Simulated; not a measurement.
Input file:

```yaml
crystal:
  periodic: [false, false, false]
  atoms:
    - {symbol: Ge, position_ang: [0.000006, -0.164187, 2.570072]}
    - {symbol: Si, position_ang: [-0.000013, -0.261137, 0.376882]}
    - {symbol: O, position_ang: [0.000021, -0.217096, -1.257726]}
    - {symbol: H, position_ang: [-0.000014, 0.642420, -1.689228]}
basis:
  gaussian: {orbitals: cc-pVDZ}
total_charge: 1
magnetization: {spin_polarized: true, initial_magnetization: 0}
hamiltonian: {xc: hf, pseudopotentials: {relativity: none}}
scf: {lower_state_search: full}
output: {orbitals: {seedname: orbitals}}
```

```sh
$ dft run in.yaml --threads 1 --pin off --events-out ev --progress --plain --max-ram 2393MiB
```

The program prints:

```
685 factors; integrals over basis functions are off by at most 1.2e-3 eV
mean field evaluation 1: about -66370.5628 eV, gradient 4.3e1 eV
mean field evaluation 2: about -66370.5985 eV, gradient 4.3e1 eV
mean field evaluation 4: about -66378.9607 eV, gradient 3.2e0 eV
mean field evaluation 8: about -66379.0739 eV, gradient 1.3e-1 eV
mean field evaluation 16: about -66379.1086 eV, gradient 4.4e-1 eV
mean field evaluation 32: about -66379.8656 eV, gradient 8.6e-3 eV
mean field evaluation 64: about -66379.1202 eV, gradient 1.3e-1 eV
mean field evaluation 96: about -66379.8565 eV, gradient 1.8e-2 eV
mean field evaluation 128: about -66379.8545 eV, gradient 8.9e-2 eV
mean field evaluation 160: about -66379.8559 eV, gradient 1.6e-2 eV
mean field evaluation 192: about -66378.8943 eV, gradient 3.4e0 eV
mean field evaluation 224: about -66378.7853 eV, gradient 5.5e-2 eV
mean field evaluation 256: about -66369.7312 eV, gradient 1.8e1 eV
mean field evaluation 288: about -66372.0752 eV, gradient 5.5e0 eV
mean field evaluation 320: about -66374.7559 eV, gradient 6.2e0 eV
mean field evaluation 352: about -66378.9354 eV, gradient 3.2e0 eV
mean field evaluation 384: about -66375.7954 eV, gradient 7.5e0 eV
mean field evaluation 416: about -66373.9738 eV, gradient 6.8e0 eV
mean field -66379.86557133 eV, -2439.4150658576 hartree, gradient 5.3e-6 eV, S^2 1.022380; 8 other end points of the search recorded, 0 dependent functions left out
reference -66379.86557133 eV, -2439.4150658576 hartree; 27, 27 occupied and 37, 37 virtual orbitals, 685 factors
Total energy: -66379.86557133 eV, -2439.4150658576 hartree
```

Ran on 1 thread of Arm Neoverse V1, shared host: 12 s wall, 0.16 GiB peak host memory.
